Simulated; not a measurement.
A run for the program: R-B3LYP/def2-TZVPPD on C2H4 (SMILES C=C). Files ending in .json are basis or fitting sets from the Basis Set Exchange.

Input:
```yaml
crystal:
  periodic: [false, false, false]
  atoms:
    - {symbol: C, position_ang: [0.63587372, 0.57709716, 0.24900637]}
    - {symbol: C, position_ang: [-0.04035375, -0.56029346, 0.14687972]}
    - {symbol: H, position_ang: [0.16449819, 1.49099140, 0.59027097]}
    - {symbol: H, position_ang: [1.68603613, 0.64070066, -0.00892310]}
    - {symbol: H, position_ang: [0.42937169, -1.47330580, -0.19833528]}
    - {symbol: H, position_ang: [-1.09180839, -0.62224085, 0.40077639]}
basis:
  gaussian:
    orbitals: def2-TZVPPD.json
hamiltonian:
  xc: {name: B3LYP}
scf: {lower_state_search: off}
```

### Question
Predict the final total energy.

### Answer
-78.6255 hartree.
